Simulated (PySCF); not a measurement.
# One shape, several levels: SiHClO (SMILES O[Si]Cl)

Wanted: a comparison of 6 runs (B3LYP/STO-3G, PBE/STO-3G, PBE0/STO-3G, SVWN5/STO-3G, UMP2/STO-3G, CCSDTQ/STO-3G) of SiHClO. The job is set up through a Python script.

The results are computed with PySCF 2.14.0.

**1. The molecule**

SiHClO has 4 atoms, charge 0, and is taken as a singlet. SMILES: `O[Si]Cl`. The O1–H4 distance was set to 2.118 Å, away from the relaxed value. At this shape the atoms don't form one bonded unit as the SMILES string has it.

Bond lengths: O1–Si2 1.637 Å, Si2–Cl3 2.110 Å. Angles: O1–Si2–Cl3 101.3°.

**2. The energy at B3LYP/STO-3G (run 1)**

calc.py reads:

```python
from pyscf import gto, dft

molecule = gto.Mole()
molecule.atom = '''
O   -1.692986  -0.186029   0.256850
Si  -1.215386  -1.425929   1.212550
Cl   0.881114  -1.337229   0.986950
H   -0.260800   0.980400  -0.780000
'''
molecule.max_memory = 1860
molecule.verbose = 3
molecule.basis = 'sto-3g'
molecule.spin = 0
molecule.build()

mf = dft.RKS(molecule, xc='b3lyp')
mf.conv_tol = 1e-10
mf.grids.level = 5
mf.kernel()
if not mf.converged:
    mf = mf.newton().run(mf.mo_coeff, mf.mo_occ)

etot = mf.e_tot
print('Final energy', etot)
```

Run with:

```console
$ OMP_NUM_THREADS=1 python calc.py
```

Log:

```text
converged SCF energy = -815.92927096004
Final energy -815.9292709600398
```

Wall time 4.5 s (1 thread of Arm Neoverse V2, shared host); peak memory 0.22 GiB.

**3. The energy at PBE/STO-3G (run 2)**

input.xyz reads:

```xyz
4

O     -1.692986    -0.186029     0.256850
Si    -1.215386    -1.425929     1.212550
Cl     0.881114    -1.337229     0.986950
H     -0.260800     0.980400    -0.780000
```

job.py reads:

```python
from pyscf import gto, dft

mol = gto.M(
    atom='input.xyz',
    max_memory=1860,
    verbose=3,
    basis='sto-3g',
)

calc0 = dft.RKS(mol, xc='pbe')
calc0.grids.level = 5
calc0.conv_tol = 1e-10
calc0.kernel()
if not calc0.converged:
    calc0 = calc0.newton().run(calc0.mo_coeff, calc0.mo_occ)

e_tot = calc0.e_tot
print('Final energy', e_tot)
```

Run with:

```console
$ OMP_NUM_THREADS=1 python job.py
```

Log:

```text
converged SCF energy = -815.522969533292
Final energy -815.5229695332919
```

Run time: 6 s. Hardware: 1 thread of Arm Neoverse V2, shared host; peak memory 0.22 GiB.

Runs 3 to 4 aren't shown in full; the table further down has their settings and results.

**4. The energy at UMP2/STO-3G (run 5)**

run.py reads:

```python
from pyscf import gto, mp

system = gto.M(
    atom=[
    ('O', (-1.692986, -0.186029, 0.256850)),
    ('Si', (-1.215386, -1.425929, 1.212550)),
    ('Cl', (0.881114, -1.337229, 0.986950)),
    ('H', (-0.260800, 0.980400, -0.780000)),
],
    basis='sto-3g',
    spin=0,
    charge=0,
    max_memory=1860,
    verbose=3,
)

mf = system.UHF()
mf.conv_tol = 1e-10
mf.kernel()
if not mf.converged:
    mf = mf.newton().run(mf.mo_coeff, mf.mo_occ)
for _ in range(3):
    mo, _, stable, _ = mf.stability(return_status=True)
    if stable:
        break
    mf.kernel(mf.make_rdm1(mo, mf.mo_occ))

pt = mp.MP2(mf, frozen=11).run()
e_tot = pt.e_tot
print('E(%s) = %.9f' % ('MP2', e_tot))
```

Run with:

```console
$ OMP_NUM_THREADS=1 python run.py
```

Log:

```text
converged SCF energy = -814.347988839028  <S^2> = 4.6074256e-09  2S+1 = 1
<class 'pyscf.scf.uhf.UHF'> wavefunction has an internal instability
converged SCF energy = -814.518599090859  <S^2> = 0.98232737  2S+1 = 2.2202048
<class 'pyscf.scf.uhf.UHF'> wavefunction is stable in the internal stability analysis
E(UMP2) = -814.575036306107  E_corr = -0.0564372152481084
E(SCS-UMP2) = -814.576630360422  E_corr = -0.0580312695634255
E(MP2) = -814.575036306
```

Run time: 0.72 s. Hardware: 1 thread of Arm Neoverse V2, shared host; peak memory 0.12 GiB.

**5. The energy at CCSDTQ/STO-3G (run 6)**

geometry.xyz reads:

```xyz
4
ClHOSi
O     -1.692986    -0.186029     0.256850
Si    -1.215386    -1.425929     1.212550
Cl     0.881114    -1.337229     0.986950
H     -0.260800     0.980400    -0.780000
```

input.py reads:

```python
from pyscf import gto, scf, cc

mol = gto.M(
    atom='geometry.xyz',
    spin=0,
    basis='sto-3g',
    max_memory=1860,
    verbose=4,
)

hf = scf.RHF(mol)
hf.conv_tol = 1e-10
hf.kernel()
if not hf.converged:
    hf = hf.newton().run(hf.mo_coeff, hf.mo_occ)

mycc = cc.CCSDTQ(hf, frozen=11)
mycc.kernel()
energy = mycc.e_tot
print('E(%s) = %.9f' % ('CCSDTQ', energy))
```

Run with:

```console
$ OMP_NUM_THREADS=1 python input.py
```

Log:

```text
PySCF version 2.14.0

[... 64 lines left out ...]
converged SCF energy = -814.347988838931
[... 22 lines left out ...]
Init t2, MP2 energy = -814.536856394638  E_corr(MP2) -0.188867555706
[... 30 lines left out ...]
RCCSDTQ converged
[... 3 lines left out ...]
E(CCSDTQ) = -814.614418545
```

It took 26 s on 1 thread of Arm Neoverse V2, shared host; peak memory 0.13 GiB.

**6. All runs side by side**

| run | level | integration grid | frozen core orbitals | follow instability | energy (Eh) | dipole moment (D) of the reference | HOMO energy (eV) | LUMO energy (eV) | wall time |
| --- | --- | --- | --- | --- | --- | --- | --- | --- | --- |
| 1 | B3LYP/STO-3G | 5 | – | – | -815.929271 | 1.88 | -4.64 | -1.77 | 4.5 s |
| 2 | PBE/STO-3G | 5 | – | – | -815.522970 | 1.79 | -3.85 | -2.24 | 6 s |
| 3 | PBE0/STO-3G | 5 | – | – | -815.604879 | 1.82 | -4.77 | -1.60 | 4.2 s |
| 4 | SVWN5/STO-3G | 5 | – | – | -812.695790 | 1.63 | -3.74 | -2.14 | 3 s |
| 5 | UMP2/STO-3G | – | 11 | yes | -814.575036 | 2.77 | -7.78 | 5.33 | 0.72 s |
| 6 | CCSDTQ/STO-3G | – | 11 | – | -814.614419 | 2.13 | -6.47 | 2.02 | 26 s |

**7. What came out**

```
                                           quantity          value
                                run 6: total energy  -814.61442 Eh
        run 6: dipole moment (Hartree–Fock density)         2.13 D
         run 6: HOMO energy (Hartree–Fock orbitals)       -6.47 eV
         run 6: LUMO energy (Hartree–Fock orbitals)        2.02 eV
       run 6: HOMO–LUMO gap (Hartree–Fock orbitals)        8.49 eV
run 6: correlation energy (11 core orbitals frozen)     -266.4 mEh
                               run 6: T1 diagnostic          0.037
```

What this shows: Among the runs that give it from their own density at one geometry, the dipole moment runs from 1.63 D (SVWN5/STO-3G) to 1.88 D (B3LYP/STO-3G). Totals of different functionals can't be ranked against each other. In run 6 the T1 diagnostic is large, so a single reference may not serve. In runs 1, 2, 3, 4, 5, 6 the basis is minimal, so dipoles, gaps and forces are rough. Spin contamination of the reference: run 5 ⟨S²⟩ = 0.98. Values this far off mean a mixture of spin states, so those rows aren't the state named. All runs together took 45 s, the longest 26 s.
